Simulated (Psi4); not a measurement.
# DLPNO-MP2/6-311+G(d,p) (density fitting, density fitting for correlation, pno convergence normal, sweep point 2) run of BH3 (borane)

Aim: the energy change on altering one bond length of BH3 (borane) at DLPNO-MP2/6-311+G** (density fitting, density fitting for correlation, pno convergence normal, sweep point 2), from 2 runs. 

The results are computed with Psi4 1.11.

### 1 The system as given

The species is BH3 (4 atoms), meant as a singlet with charge 0. As SMILES, `B`. The coordinates come from a PBE0-D4/def2-TZVP relaxation.

Bond lengths: B1–H2 1.193 Å, B1–H3 1.193 Å, B1–H4 1.193 Å. Angles: H2–B1–H3 120.0°, H2–B1–H4 120.0°, H3–B1–H4 120.0°.

### 2 A single-point energy at DLPNO-MP2/6-311+G(d,p) (density fitting, density fitting for correlation, pno convergence normal, sweep point 2)

job.in reads:

```
memory 1.6 GB

molecule {
  0 1
  B      0.013900    -0.015100    -0.005100
  H      0.982200     0.381700     0.568800
  H     -0.276200    -1.171800     0.043000
  H     -0.664400     0.744900    -0.626900
  symmetry c1
}

set basis 6-311+G**
set reference rhf
set puream true
set scf_type df
set num_frozen_docc 1
set pno_convergence normal

e, wfn = energy("dlpno-mp2", return_wfn=True)
print_variables()
```

Run with:

```sh
psi4 -i job.in -o job.out -n 1
```

job.out:

```text
[...]
  Running in c1 symmetry.
[...]
  Nuclear repulsion =    7.418838234776623
[...]
  Multiplicity = 1
[...]
  Nalpha       = 4
  Nbeta        = 4
[...]
    Number of basis functions: 40
[...]
   @DF-RHF iter   1:   -26.38990825934825   -7.35484e-01   2.18793e-03 ADIIS/DIIS
[...]
    Orbital Energies [Eh]
    ---------------------
    Doubly Occupied:
       1A     -7.614005     2A     -0.703868     3A     -0.497658
       4A     -0.497647
[...]
  @DF-RHF Final Energy:   -26.39701368008248
   => Energetics <=
    Nuclear Repulsion Energy =              7.4188382347766231
    One-Electron Energy =                 -49.0053464332578130
    Two-Electron Energy =                  15.1894945183987069
    Total Energy =                        -26.3970136800824839
[...]
 Multipole Moments:
 ------------------------------------------------------------------------------------
     Multipole            Electronic (a.u.)      Nuclear  (a.u.)        Total (a.u.)
 ------------------------------------------------------------------------------------
 L = 1.  Multiply by 2.5417464519 to convert [e a0] to [Debye]
 Dipole X            :          0.0001098           -0.0000804            0.0000294
 Dipole Y            :         -0.0000964            0.0000804           -0.0000160
 Dipole Z            :         -0.0002347            0.0001608           -0.0000739
 Magnitude           :                                                    0.0000811
[...]
  @LMP2 iter   3:  -0.097761695810 -7.250e-08  2.917e-07
[...]
```

Run time: 2.3 s. Hardware: 1 thread of Intel Xeon Platinum 8259CL at 2.50GHz (Skylake/Cascade Lake), shared host; peak memory 0.19 GiB.

### 3 The distorted shape, same level

calc.inp reads:

```
memory 1600 MB

molecule m {
  0 1
  B      0.556533    -0.623092     0.492334
  H      1.524833    -0.226292     1.066234
  H      0.266433    -1.779792     0.540434
  H     -0.664400     0.744900    -0.626900
  symmetry c1
}

set basis 6-311+G**
set reference rhf
set puream true
set scf_type df
set num_frozen_docc 1
set pno_convergence normal

energy('dlpno-mp2')
```

Run with:

```sh
psi4 calc.inp calc.out -n 1
```

calc.out:

```text
[...]
  Running in c1 symmetry.
[...]
  Nuclear repulsion =    6.282354270808279
[...]
  Multiplicity = 1
[...]
  Nalpha       = 4
  Nbeta        = 4
[...]
    Number of basis functions: 40
[...]
   @DF-RHF iter   1:   -26.25915750119555   -7.88113e-01   2.04900e-03 ADIIS/DIIS
[...]
    Orbital Energies [Eh]
    ---------------------
    Doubly Occupied:
       1A     -7.710958     2A     -0.709788     3A     -0.540699
       4A     -0.364665
[...]
  @DF-RHF Final Energy:   -26.26867763119846
   => Energetics <=
    Nuclear Repulsion Energy =              6.2823542708082787
    One-Electron Energy =                 -46.4498445365309749
    Two-Electron Energy =                  13.8988126345242371
    Total Energy =                        -26.2686776311984609
[...]
 Multipole Moments:
 ------------------------------------------------------------------------------------
     Multipole            Electronic (a.u.)      Nuclear  (a.u.)        Total (a.u.)
 ------------------------------------------------------------------------------------
 L = 1.  Multiply by 2.5417464519 to convert [e a0] to [Debye]
 Dipole X            :          0.9008420           -0.4363438            0.4644982
 Dipole Y            :         -1.0093200            0.4888908           -0.5204292
 Dipole Z            :          0.8255190           -0.3997637            0.4257553
 Magnitude           :                                                    0.8172348
[...]
  @LMP2 iter   3:  -0.102752394139 -1.091e-07  3.049e-07
[...]
```

Run time: 2.2 s. Hardware: 1 thread of Intel Xeon Platinum 8259CL at 2.50GHz (Skylake/Cascade Lake), shared host; peak memory 0.19 GiB.

### 4 Outcome

At DLPNO-MP2/6-311+G** (density fitting, density fitting for correlation, pno convergence normal, sweep point 2), 1 core orbital frozen:

| quantity | value |
| --- | --- |
| first shape: total energy | -26.49478 Eh |
| first shape: HOMO energy (Hartree–Fock orbitals) | -13.54 eV |
| first shape: LUMO energy (Hartree–Fock orbitals) | 1.01 eV |
| first shape: HOMO–LUMO gap (Hartree–Fock orbitals) | 14.56 eV |
| first shape: correlation energy (1 core orbital frozen) | -97.8 mEh |
| distorted shape: total energy | -26.37143 Eh |
| distorted shape: HOMO energy (Hartree–Fock orbitals) | -9.92 eV |
| distorted shape: LUMO energy (Hartree–Fock orbitals) | 0.61 eV |
| distorted shape: HOMO–LUMO gap (Hartree–Fock orbitals) | 10.53 eV |
| distorted shape: correlation energy (1 core orbital frozen) | -102.8 mEh |
| energy change with the B1–H4 bond stretched from 1.193 to 2.148 Å | 3.356 eV |

In words: With the B1–H4 bond stretched from 1.193 to 2.148 Å the energy rises by 3.36 eV (324 kJ/mol). The first shape isn't relaxed at this level, so the change isn't measured from a minimum. A restricted reference can't describe the breaking bond well at this length.
